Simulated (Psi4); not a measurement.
# HS (SMILES [SH]) at UBLYP/def2-TZVPPD

What is the vertical ionisation energy of HS at UBLYP/def2-TZVPPD? 

Program for the calculation: Psi4 1.11.

15 further runs of the same task are left out: 15 that didn't finish.

**1. The system as given**

HS has 2 atoms, charge 0, and is taken as a doublet. As SMILES, `[SH]`. The coordinates come from a PBE0-D4/def2-TZVP relaxation.

Bond lengths: S1–H2 1.346 Å.

**2. Energy and gradient at UBLYP/def2-TZVPPD**

job.json

```json
{
  "schema_name": "qcschema_input",
  "schema_version": 1,
  "molecule": {
    "schema_name": "qcschema_molecule",
    "schema_version": 2,
    "symbols": ["S", "H"],
    "geometry": [1.08576104, -0.35490946, 0.55833848, -1.08576104, 0.35490946, -0.55833848],
    "molecular_charge": 0,
    "molecular_multiplicity": 2,
    "fix_symmetry": "c1"
  },
  "driver": "gradient",
  "model": {
    "method": "blyp",
    "basis": "def2-TZVPPD"
  },
  "keywords": {
    "reference": "uks",
    "puream": true,
    "e_convergence": 1e-09,
    "d_convergence": 1e-08,
    "scf_type": "pk",
    "dft_radial_points": 99,
    "dft_spherical_points": 590,
    "maxiter": 100
  }
}
```

Run with:

```console
psi4 --qcschema job.json -n 1 --memory 2200MB
```

stdout:

```text
Psi4 1.11 release

gradient() will perform analytic gradient computation.

   => Loading Basis Set <=

    Name: DEF2-TZVPPD
    Role: ORBITAL
    Keyword: BASIS

         ---------------------------------------------------------
                                   SCF
                              UKS Reference
                        1 Threads,   2098 MiB Core
         ---------------------------------------------------------

  ==> Geometry <==

    Molecular point group: c1
    Full point group: C_inf_v

    Geometry (in Bohr), charge = 0, multiplicity = 2:

       Center              X                  Y                   Z               Mass
    ------------   -----------------  -----------------  -----------------  -----------------
         S           -0.000000000000     0.000000000000     0.077707762083    31.972071174400
         H            0.000000000000    -0.000000000000    -2.465187925143     1.007825032230

  Running in c1 symmetry.

  Rotational constants: A = ************  B =      9.52863  C =      9.52863 [cm^-1]
  Rotational constants: A = ************  B = 285661.17329  C = 285661.17329 [MHz]
  Nuclear repulsion =    6.292039457369341

  Charge       = 0
  Multiplicity = 2
  Electrons    = 17
  Nalpha       = 9
  Nbeta        = 8

  ==> Algorithm <==

  SCF Algorithm Type is PK.
  DIIS enabled.
  MOM disabled.
  Fractional occupation disabled.
  Guess Type is SAD.
  Energy threshold   = 1.00e-09
  Density threshold  = 1.00e-08
  Integral threshold = 1.00e-12

  ==> Primary Basis <==

  Basis Set: DEF2-TZVPPD
    Blend: DEF2-TZVPPD
    Number of shells: 24
    Number of basis functions: 68
    Number of Cartesian functions: 76
    Spherical Harmonics?: true
    Max angular momentum: 3

  ==> DFT Potential <==

   => LibXC <=

    Version 7.1.2

   => Composite Functional: BLYP <=

    BLYP GGA Exchange-Correlation Functional

    Deriv               =              1
    GGA                 =           TRUE
    Meta                =          FALSE

    Exchange Hybrid     =          FALSE
    MP2 Hybrid          =          FALSE

   => Exchange Functionals <=

    1.0000     XC_GGA_X_B88

   => Correlation Functionals <=

    1.0000     XC_GGA_C_LYP

   => LibXC Density Thresholds  <==

    XC_GGA_C_LYP:  1.00E-14
    XC_GGA_X_B88:  1.00E-15

   => Molecular Quadrature <=

    Radial Scheme          =       TREUTLER
    Pruning Scheme         =           NONE
    Nuclear Scheme         =       TREUTLER

    Blocking Scheme        =         OCTREE
    BS radius alpha        =              1
    Pruning alpha          =              1
    Radial Points          =             99
    Spherical Points       =            590
    Total Points           =         114127
    Total Blocks           =            931
    Max Points             =            256
    Max Functions          =             68
    Weights Tolerance      =       1.00E-15

  ==> Integral Setup <==

  Using in-core PK algorithm.
   Calculation information:
      Number of atoms:                   2
      Number of AO shells:              24
      Number of primitives:             39
      Number of atomic orbitals:        76
      Number of basis functions:        68

      Integral cutoff                 1.00e-12
      Number of threads:                 1

  Performing in-core PK
  Using 5506062 doubles for integral storage.
  We computed 45150 shell quartets total.
  Whereas there are 45150 unique shell quartets.

  ==> DiskJK: Disk-Based J/K Matrices <==

    J tasked:                  Yes
    K tasked:                   No
    wK tasked:                  No
    Memory [MiB]:             1367
    Schwarz Cutoff:          1E-12

  Cached 100.0% of DFT collocation blocks in 0.201 [GiB].

  Minimum eigenvalue in the overlap matrix is 1.5685205567E-03.
  Reciprocal condition number of the overlap matrix is 3.4763914563E-04.
    Using symmetric orthogonalization.

  ==> Pre-Iterations <==

  SCF Guess: Superposition of Atomic Densities via on-the-fly atomic UHF (no occupation information).

   -------------------------
    Irrep   Nso     Nmo
   -------------------------
     A         68      68
   -------------------------
    Total      68      68
   -------------------------

  ==> Iterations <==

                        Total Energy        Delta E     RMS |[F,P]|

   @UKS iter SAD:  -398.53489516705901   -3.98535e+02   0.00000e+00
   @UKS iter   1:  -398.70257591569748   -1.67681e-01   6.35893e-03 ADIIS/DIIS
   @UKS iter   2:  -398.69706989174608    5.50602e-03   5.70374e-03 ADIIS/DIIS
   @UKS iter   3:  -398.75345963710180   -5.63897e-02   6.66901e-04 ADIIS/DIIS
   @UKS iter   4:  -398.75471640353447   -1.25677e-03   2.48533e-04 ADIIS/DIIS
   @UKS iter   5:  -398.75489051060697   -1.74107e-04   5.04641e-05 DIIS
   @UKS iter   6:  -398.75489622107909   -5.71047e-06   3.37455e-06 DIIS
   @UKS iter   7:  -398.75489626233139   -4.12523e-08   1.26421e-06 DIIS
   @UKS iter   8:  -398.75489626845894   -6.12755e-09   1.06332e-07 DIIS
   @UKS iter   9:  -398.75489626851174   -5.28075e-11   1.21172e-08 DIIS
   @UKS iter  10:  -398.75489626851225   -5.11591e-13   3.37316e-09 DIIS
  Energy and wave function converged.

  ==> Post-Iterations <==

   Electrons on quadrature grid:
      Nalpha   =    9.0000000480 ; deviation = 4.796e-08
      Nbeta    =    8.0000000473 ; deviation = 4.725e-08
      Ntotal   =   17.0000000952 ; deviation = 9.521e-08

   @Spin Contamination Metric:   3.239855924E-03
   @S^2 Expected:                7.500000000E-01
   @S^2 Observed:                7.532398559E-01
   @S   Expected:                5.000000000E-01
   @S   Observed:                5.000000000E-01

    Orbital Energies [Eh]
    ---------------------

    Alpha Occupied:

       1A    -88.141206     2A     -7.700897     3A     -5.736170
       4A     -5.727111     5A     -5.717944     6A     -0.666005
       7A     -0.369887     8A     -0.279433     9A     -0.235700

    Alpha Virtual:

      10A     -0.026600    11A      0.025421    12A      0.032458
      13A      0.032758    14A      0.035626    15A      0.092846
      16A      0.104204    17A      0.114886    18A      0.116050
      19A      0.193722    20A      0.211597    21A      0.240555
      22A      0.246060    23A      0.337926    24A      0.367454
      25A      0.384984    26A      0.394594    27A      0.406301
      28A      0.417950    29A      0.422938    30A      0.425003
      31A      0.619728    32A      0.854293    33A      0.905281
      34A      0.919085    35A      1.183997    36A      1.451547
      37A      1.466581    38A      1.467598    39A      1.478679
      40A      1.543007    41A      1.543371    42A      1.548235
      43A      1.560378    44A      1.560699    45A      1.739059
      46A      1.769733    47A      1.775822    48A      1.851765
      49A      1.883086    50A      2.338451    51A      2.507099
      52A      3.209236    53A      3.209339    54A      3.608491
      55A      3.618615    56A      3.921886    57A      3.937053
      58A      3.946063    59A      4.509906    60A      6.572318
      61A      6.572585    62A      6.628497    63A      6.649373
      64A      7.006817    65A      8.649106    66A      8.678585
      67A      9.029471    68A     19.500330

    Beta Occupied:

       1A    -88.136126     2A     -7.696282     3A     -5.724120
       4A     -5.722683     5A     -5.714991     6A     -0.636533
       7A     -0.358850     8A     -0.224267

    Beta Virtual:

       9A     -0.213579    10A     -0.020798    11A      0.028363
      12A      0.035895    13A      0.038072    14A      0.039417
      15A      0.104544    16A      0.105178    17A      0.125716
      18A      0.130554    19A      0.197082    20A      0.215991
      21A      0.245875    22A      0.246955    23A      0.342278
      24A      0.388485    25A      0.392896    26A      0.413160
      27A      0.420994    28A      0.425573    29A      0.455063
      30A      0.460998    31A      0.629118    32A      0.872471
      33A      0.918974    34A      0.919323    35A      1.192178
      36A      1.481774    37A      1.485101    38A      1.498209
      39A      1.501809    40A      1.555641    41A      1.576333
      42A      1.580171    43A      1.612742    44A      1.614661
      45A      1.781792    46A      1.782502    47A      1.788248
      48A      1.888494    49A      1.893571    50A      2.346484
      51A      2.511890    52A      3.210577    53A      3.211071
      54A      3.613957    55A      3.615042    56A      3.920773
      57A      3.942037    58A      3.942772    59A      4.508525
      60A      6.587475    61A      6.589609    62A      6.645807
      63A      6.651214    64A      7.015968    65A      8.683608
      66A      8.684573    67A      9.037890    68A     19.510684

    Final Occupation by Irrep:
              A
    DOCC [     8 ]
    SOCC [     1 ]
    NA   [     9 ]
    NB   [     8 ]

  @UKS Final Energy:  -398.75489626851225

   => Energetics <=

    Nuclear Repulsion Energy =              6.2920394573693414
    One-Electron Energy =                -562.7837242868757812
    Two-Electron Energy =                 183.7403222688729443
    DFT Exchange-Correlation Energy =     -26.0035337078787876
    Empirical Dispersion Energy =           0.0000000000000000
    VV10 Nonlocal Energy =                  0.0000000000000000
    Total Energy =                       -398.7548962685122547

  UHF NO Occupations:
  HONO-2 :    7  A 1.9997910
  HONO-1 :    8  A 1.9987914
  HONO-0 :    9  A 1.0000000
  LUNO+0 :   10  A 0.0012086
  LUNO+1 :   11  A 0.0002090
  LUNO+2 :   12  A 0.0002021
  LUNO+3 :   13  A 0.0000007

Computation Completed

Properties will be evaluated at   0.000000,   0.000000,   0.000000 [a0]

Properties computed using the SCF density matrix

 Multipole Moments:

 ------------------------------------------------------------------------------------
     Multipole            Electronic (a.u.)      Nuclear  (a.u.)        Total (a.u.)
 ------------------------------------------------------------------------------------

 L = 1.  Multiply by 2.5417464519 to convert [e a0] to [Debye]
 Dipole X            :          0.0000000            0.0000000            0.0000000
 Dipole Y            :          0.0000000           -0.0000000            0.0000000
 Dipole Z            :          0.9403965           -1.2218637           -0.2814673
 Magnitude           :                                                    0.2814673

 ------------------------------------------------------------------------------------

	total time  =         10 seconds =       0.17 minutes

         ------------------------------------------------------------
                                   SCF GRAD
         ------------------------------------------------------------

  ==> Geometry <==

    Molecular point group: c1
    Full point group: C_inf_v

    Geometry (in Bohr), charge = 0, multiplicity = 2:

       Center              X                  Y                   Z               Mass
    ------------   -----------------  -----------------  -----------------  -----------------
         S           -0.000000000000     0.000000000000     0.077707762083    31.972071174400
         H            0.000000000000    -0.000000000000    -2.465187925143     1.007825032230

  Nuclear repulsion =    6.292039457369341

  ==> Basis Set <==

  Basis Set: DEF2-TZVPPD
    Blend: DEF2-TZVPPD
    Number of shells: 24
    Number of basis functions: 68
    Number of Cartesian functions: 76
    Spherical Harmonics?: true
    Max angular momentum: 3

  ==> DirectJKGrad: Integral-Direct SCF Gradients <==

    Gradient:                    1
    J tasked:                  Yes
    K tasked:                   No
    wK tasked:                  No
    Integrals threads:           1
    Schwarz Cutoff:          1E-12

  ==> DFT Potential <==

   => LibXC <=

    Version 7.1.2

   => Composite Functional: BLYP <=

    BLYP GGA Exchange-Correlation Functional

    Deriv               =              1
    GGA                 =           TRUE
    Meta                =          FALSE

    Exchange Hybrid     =          FALSE
    MP2 Hybrid          =          FALSE

   => Exchange Functionals <=

    1.0000     XC_GGA_X_B88

   => Correlation Functionals <=

    1.0000     XC_GGA_C_LYP

   => LibXC Density Thresholds  <==

    XC_GGA_C_LYP:  1.00E-14
    XC_GGA_X_B88:  1.00E-15

   => Molecular Quadrature <=

    Radial Scheme          =       TREUTLER
    Pruning Scheme         =           NONE
    Nuclear Scheme         =       TREUTLER

    Blocking Scheme        =         OCTREE
    BS radius alpha        =              1
    Pruning alpha          =              1
    Radial Points          =             99
    Spherical Points       =            590
    Total Points           =         114127
    Total Blocks           =            931
    Max Points             =            256
    Max Functions          =             68
    Weights Tolerance      =       1.00E-15

  -Total Gradient:
     Atom            X                  Y                   Z
    ------   -----------------  -----------------  -----------------
       1        0.000000000002     0.000000000003    -0.005118358216
       2       -0.000000000002    -0.000000000003     0.005118274261

	total time  =          3 seconds =       0.05 minutes

    Psi4 run time: 0:00:13.14
```

The result, in JSON:

```text
{
 "driver": "gradient",
 "model": {
  "method": "blyp",
  "basis": "def2-TZVPPD"
 },
 "success": true,
 "return_result": [1.9699522086495665e-12, 3.0357246956065463e-12, -0.005118358215788987, -1.667354862786838e-12, -3.2192826331476796e-12, 0.005118274260587502],
 "properties": {
  "calcinfo_nbasis": 68,
  "calcinfo_nmo": 68,
  "calcinfo_nalpha": 9,
  "calcinfo_nbeta": 8,
  "calcinfo_natom": 2,
  "nuclear_repulsion_energy": 6.2920394573693414,
  "return_energy": -398.75489626851225,
  "return_gradient": [1.9699522086495665e-12, 3.0357246956065463e-12, -0.005118358215788987, -1.667354862786838e-12, -3.2192826331476796e-12, 0.005118274260587502],
  "scf_one_electron_energy": -562.7837242868758,
  "scf_two_electron_energy": 183.74032226887294,
  "scf_xc_energy": -26.003533707878788,
  "scf_dipole_moment": [1.1562145898532183e-09, 1.8648975643663497e-09, -0.2814672769752746],
  "scf_total_energy": -398.75489626851225,
  "scf_total_gradient": [1.9699522086495665e-12, 3.0357246956065463e-12, -0.005118358215788987, -1.667354862786838e-12, -3.2192826331476796e-12, 0.005118274260587502],
  "scf_iterations": 10
 }
}
```

It took 15 s on 1 thread of Intel Xeon at 2.50GHz (Skylake/Cascade Lake), shared host; peak memory 0.46 GiB.

(Part 1 of 2 ends here.)
